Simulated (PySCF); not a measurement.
propionaldehyde: removing and adding an electron

Molecule: propionaldehyde, `CCC=O` (C3H6O). Non-hydrogen atoms are numbered in `[CH3:1][CH2:2][CH:3]=[O:4]`.

Computed at ωB97X-D3(BJ)/ma-def2-TZVP // PBE0-D3(BJ)/ma-def2-SVP with PySCF (density fitting, grid level 2). Thermal corrections: PBE0-D3(BJ)/ma-def2-SVP frequencies, unscaled, ideal gas at 298.15 K and 1 bar, quasi-RRHO entropy.

Frontier levels of the parent: HOMO -10.00 eV, LUMO 1.15 eV.

Oxidation to the radical cation:
- Vertical ionisation energy (electronic): 10.06 eV
- Adiabatic ionisation energy (with zero-point energy): 9.91 eV
- Adiabatic, electronic part: 10.01 eV
- Vertical gap at the product's structure: 9.91 eV
- Inner reorganisation energy (four-point): 146 meV
- Relaxation of product / of parent: 53 / 93 meV
- ⟨S²⟩ of the product: 0.758
- Largest spin populations: O4 0.76, C2 0.15, H (on C3) 0.13
- Largest changes of atomic charge: O4 0.45, H (on C3) 0.18
- Distances that move most (Å): C2–C3 1.501 → 1.528; C3–O4 1.203 → 1.188; C1–C2 1.515 → 1.504; C3–H 1.122 → 1.128
- Potential in dichloromethane: 7.54 V absolute, 2.84 V against Fc+/Fc computed at 4.70 V (solvation -18 → -245 kJ/mol)

Vertical electron affinity to the radical anion: -1.02 eV. The extra electron is not bound at this structure, the number hangs on the basis, and the ion was not relaxed.

Solvents are IEF-PCM continua (electrostatics only, gas-phase structures); absolute potentials refer to an electron at rest in vacuum. Fc+/Fc in dichloromethane, 4.70 V, is ωB97X-D3(BJ)/ma-def2-TZVP on PBE0-D3(BJ)/def2-SVP structures with GFN2-xTB thermal terms. Benchmark calculations put it near 5.0 V in acetonitrile and DMSO, so it is about 0.3 V low, and the value against it can read up to that much too high.

Measured values (NIST Chemistry WebBook, evaluated or the median of agreeing entries): adiabatic ionisation energy 9.96 eV (computed 9.91, difference -0.05).

Run with `OMP_NUM_THREADS=1 python redox_run.py task.json out` on 1 thread of Arm Neoverse N1, a shared host. Structures, frequencies and single points: 16 min of wall time.
